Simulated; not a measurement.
The input, for the program:

```yaml
crystal:
  periodic: [false, false, false]
  atoms:
    - {symbol: Hf, position_ang: [0.000000, 0.000000, 0.000000]}
    - {symbol: O, position_ang: [0.000000, 0.000000, 1.741200]}
basis:
  gaussian: {orbitals: def2-SVP}
magnetization: {spin_polarized: true, initial_magnetization: 0}
hamiltonian: {xc: {name: PBE}}
output: {orbitals: {seedname: orbitals}}
```

```sh
$ dft run in.yaml --threads 1 --pin off --events-out ev --progress --plain --max-ram 2393MiB
```

Log:

```
457 factors; their error is unknown
mean field evaluation 1: about -3338.0217 eV, gradient 5.4e1 eV
mean field evaluation 2: about -3076.1539 eV, gradient 1.7e2 eV
mean field evaluation 4: about -3349.3065 eV, gradient 1.2e1 eV
mean field evaluation 8: about -3349.9414 eV, gradient 2.5e-1 eV
mean field evaluation 16: about -3349.9353 eV, gradient 4.3e-1 eV
mean field evaluation 32: about -3349.9418 eV, gradient 2.0e-4 eV
mean field evaluation 64: about -3349.9417 eV, gradient 1.6e-2 eV
mean field -3349.94178308 eV, -123.1080898559 hartree, gradient 1.8e-6 eV, S^2 0.031998; 11 other end points of the search recorded, 0 dependent functions left out
reference -3349.94181668 eV, -123.1080910910 hartree; 10, 10 occupied and 36, 36 virtual orbitals, 457 factors
Total energy: -3349.94181668 eV, -123.1080910910 hartree
```

Ran on 1 thread of Arm Neoverse V1, shared host: 12 s wall, 0.11 GiB peak host memory.
